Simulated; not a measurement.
Cl4Si, triplet, at the geometry of the source list (a higher spin typed on purpose: for a closed-shell molecule this is an excited state); HF/3-21G.

Starting point, a job that works:

The program was given this input:
Input:
```yaml
crystal:
  periodic: [false, false, false]
  atoms:
    - {symbol: Cl, position_ang: [-1.18100000, -1.20450000, -1.10200000]}
    - {symbol: Si, position_ang: [0.00000000, 0.00000000, 0.00000000]}
    - {symbol: Cl, position_ang: [-0.78700000, 1.85430000, 0.04460000]}
    - {symbol: Cl, position_ang: [0.12880000, -0.72030000, 1.87740000]}
    - {symbol: Cl, position_ang: [1.83920000, 0.07050000, -0.82000000]}
basis:
  gaussian:
    orbitals: 3-21G.json
hamiltonian:
  xc: hf
magnetization: {spin_polarized: true, initial_magnetization: 2}
```
The basis file holds 3-21G in the JSON format of the Basis Set Exchange.

It converges to -2116.43922 Eh.

Edit:
```diff
   xc: hf
-magnetization: {spin_polarized: true, initial_magnetization: 2}
```

Problem. What does the program do after this edit?

Solution. The magnetization block was left out for an open shell. The run ends without an error, but with the wrong result: -2116.72160 Eh against -2116.43922 Eh for the correct input (-177.2 kcal/mol). Signs: <S^2> 0.00 in place of 2.01.

Edit:
Input:
```diff
   gaussian:
-    orbitals: 3-21G.json
+    orbital: 3-21G.json
 hamiltonian:
```

Problem. What happens when this is run?

Solution. A key is misspelt. The program stops before any SCF cycle: `Error: YAML parse error: error: line 11 column 5: unknown field 'orbital', expected one of orbitals, fitting, final_grid, nuclear_model, ghost_atoms, point_charges, symmetry_tolerance_ang, pivot_positions_ang, initial_orbitals, maximum_overlap, occupation`.

Edit:
```diff
 magnetization: {spin_polarized: true, initial_magnetization: 2}
+kpoints:
+  mp_grid: {grid: [1, 1, 1]}
```

Problem. What happens when this is run?

Solution. A plane-wave key was typed in a Gaussian-basis run. The program stops before any SCF cycle: `Error: invalid value for 'basis.gaussian': such a run doesn't read kpoints; remove what it names`.

Edit:
```diff
   xc: hf
+total_charge: 1
 magnetization: {spin_polarized: true, initial_magnetization: 2}
```

Problem. What happens when this is run?

Solution. The charge was typed as 1. The program stops before any SCF cycle: `Error: a molecule whose nuclei and cores have a total charge of 82 cannot have a net charge of 1 together with 2 unpaired electrons`.
